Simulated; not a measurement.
Two isomers of C2H3NO: A = `NC=C=O`, B = `C=CN=O`.

Calculated with an electronic-structure code (gas phase, PBE0-D4/def2-TZVP geometries, no zero-point term in ΔE). CBS: MP2 limit from def2 TZ/QZ plus the TZ coupled-cluster correction, frozen cores. Functionals use def2-TZVPP. B3LYP here is the variant with VWN-RPA as its local correlation; programs differ in this. Each species was taken in one conformer, which may not be the lowest.

Which is lower in electronic energy at CCSD(T)/CBS, and by how much? (An estimate is asked.)

Computed: A, by 159.1 kJ/mol.

Give E(B) − E(A) in kJ/mol with B3LYP-D4, PBE-D4, ωB97M-V, CCSD(T)/def2-TZVPP, CCSD/def2-TZVPP, MP2/def2-TZVPP, BLYP-D4. (Estimate.)

The calculation gave: B3LYP-D4 164.8, PBE-D4 162.1, ωB97M-V 170.1, CCSD(T)/def2-TZVPP 156.7, CCSD/def2-TZVPP 162.0, MP2/def2-TZVPP 176.6, BLYP-D4 155.9. None reverses the order clearly.

Does the order hold for the free energy at 298.15 K (harmonic terms from PBE0-D4)? (Estimate.)

The program gave: Yes: G(B) − G(A) = +157.4 kJ/mol, for one conformer each.

Largest T1 diagnostic: 0.015.

From PBE to PBE0 (25 % exact exchange), in def2-TZVPP and without D4, E(B) − E(A) moves by +8.8 kJ/mol. At CCSD(T), def2-SVP lies −10.1 kJ/mol from the extrapolated value and def2-TZVPP −2.4 kJ/mol.

Wall times of runs on species here (7 atoms): BLYP-D4/def2-TZVPP single point (2 runs), 0.85 to 1.1 s each; PBE0-D4/def2-TZVP vibrational analysis (2 runs), 28 to 47 s each. They ran on 2 to 4 threads of Arm Neoverse V2 or Intel Xeon Platinum 8375C. The hosts were shared with other jobs. The program was a development build.
